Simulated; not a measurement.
**Redistribution: C4H7F + C3H7N → C4H9N + C3H5F**

Gas-phase species: C4H7F `FC1CCC1`, singlet; C3H7N (allylamine) `C=CCN`, singlet; C4H9N (cyclobutylamine) `NC1CCC1`, singlet; C3H5F (allyl fluoride) `C=CCF`, singlet. The partners trade F for NH2; both sit on C, so the bond types are kept.

Shapes, held fixed at every level: PBE0-D4/def2-TZVP. Flexible molecules stand in one conformer, not always the lowest. Programs: an electronic-structure code. Electronic energies: no zero-point or thermal term.

Task: Estimate ΔE of this reaction.

Result: The highest level, CCSD(T)/CBS estimate, gives ΔE = +5.4 kJ/mol; the levels span +4.3 to +6.4. The column of differences is taken from that level and isn't an error. No measured value is set beside it here. The CBS estimate extrapolates MP2 from def2-TZVPP and def2-QZVPP and adds CCSD(T) − MP2 in the triple-zeta set, cores frozen.

```json
{"level": "PBE-D4/def2-TZVPP", "kind": "GGA", "ΔE (kJ/mol)": "+5.6", "less CCSD(T)/CBS estimate": "+0.2"}
{"level": "B3LYP-D4/def2-TZVPP", "kind": "global hybrid", "ΔE (kJ/mol)": "+4.7", "less CCSD(T)/CBS estimate": "-0.7"}
{"level": "PBE0-D4/def2-TZVPP", "kind": "global hybrid", "ΔE (kJ/mol)": "+6.0", "less CCSD(T)/CBS estimate": "+0.6"}
{"level": "wB97M-V/def2-TZVPP", "kind": "range-separated hybrid", "ΔE (kJ/mol)": "+6.2", "less CCSD(T)/CBS estimate": "+0.8"}
{"level": "wB97X-V/def2-TZVPP", "kind": "range-separated hybrid", "ΔE (kJ/mol)": "+6.4", "less CCSD(T)/CBS estimate": "+1.0"}
{"level": "MP2/def2-TZVPP", "kind": "perturbation theory", "ΔE (kJ/mol)": "+4.3", "less CCSD(T)/CBS estimate": "-1.1"}
{"level": "CCSD/def2-TZVPP", "kind": "coupled cluster or CI", "ΔE (kJ/mol)": "+5.4", "less CCSD(T)/CBS estimate": "0.0"}
{"level": "CCSD(T)/CBS estimate", "kind": "coupled cluster or CI", "ΔE (kJ/mol)": "+5.4", "less CCSD(T)/CBS estimate": "0.0"}
```

Timing: 32 timed runs behind this (inputs of 9 to 14 atoms) needed 1.5 s to 3.5 min of wall time each (median 6.3 s), on 1 to 4 threads of AMD EPYC 9R45 (Zen 5) or Arm Neoverse V1 (where recorded). Of these: PBE0-D4/def2-TZVPP single point (4 runs, 9 to 14 atoms), 1.8 to 2.9 s each on 2 to 4 threads; PBE0-D4/def2-TZVP vibrational analysis (3 runs, 11 to 14 atoms), 67 s to 3.1 min each on 2 to 4 threads. This isn't a like-for-like benchmark. Some hosts were shared, so the times are rough. The program was a development build.
